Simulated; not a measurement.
Molecule: C4H3O, net charge 0, doublet state. SMILES: c1oc[c]c1
Geometry: optimised at B3LYP-D3(BJ)/def2-TZVP.

Wanted: atomisation energy, in kcal/mol. Conventions: atomisation electronic, to ground-state atoms; spin-orbit terms left out; dispersion terms only where a functional's name holds one; open shells spin-unrestricted; six Cartesian d functions in 6-31G* and its kin unless marked 5d; non-relativistic. First-principles rows: single points at B3LYP-D3(BJ) geometries.

```
species    coefficient  E at B3LYP/6-31G*, Eh  E at wB97M-V/def2-TZVPD, Eh
---------  -----------  ------------------------------  ------------------------------------
[c]1ccoc1           -1                      -229.32153                            -229.33134
C atom              +4                       -37.84628                             -37.84643
H atom              +3                        -0.50027                              -0.49411
O atom              +1                       -75.06062                             -75.07806
```

 1 Eh = 627.5095 kcal/mol.

Work the quantity out at each level.


- B3LYP/6-31G*: the sum of coefficient times E is 1.37498 Eh, or 862.81 kcal/mol. Result: 862.8 kcal/mol.
- wB97M-V/def2-TZVPD: the sum of coefficient times E is 1.38523 Eh, or 869.24 kcal/mol. Result: 869.2 kcal/mol.
